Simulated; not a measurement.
The gradient vanishes at this geometry of C2H4S (point group Cs).

```xyz
7

C      0.7972     0.1775    -0.0999
S      1.9660    -0.8128     0.4394
C     -0.6765    -0.0575     0.0337
H      1.0862     1.1089    -0.6114
H     -0.9500    -0.1622     1.0951
H     -0.9548    -1.0082    -0.4471
H     -1.2682     0.7544    -0.4098
```
Charge 0, spin multiplicity 1.

Q: Minimum or saddle, according to PBE/def2-TZVP, restricted as run?

A: First-order saddle, 201i cm⁻¹. Harmonic wavenumbers (cm⁻¹): 201i, 383, 703, 846, 1011, 1028, 1138, 1315, 1341, 1416, 1420, 2967, 2987, 3027, 3058. The lowest imaginary mode moves mainly H5, H6, H7, H4. Stepping along it and relaxing lowers the energy by 1.65 kcal/mol: the bonds are kept (that point against this one: another conformation, H–C–C–S torsions 0/122° against 58/180°), and the point group is then Cs (minimum). Another start of this set ends 0.70 kcal/mol lower than the final point (C1CS1; C2v).
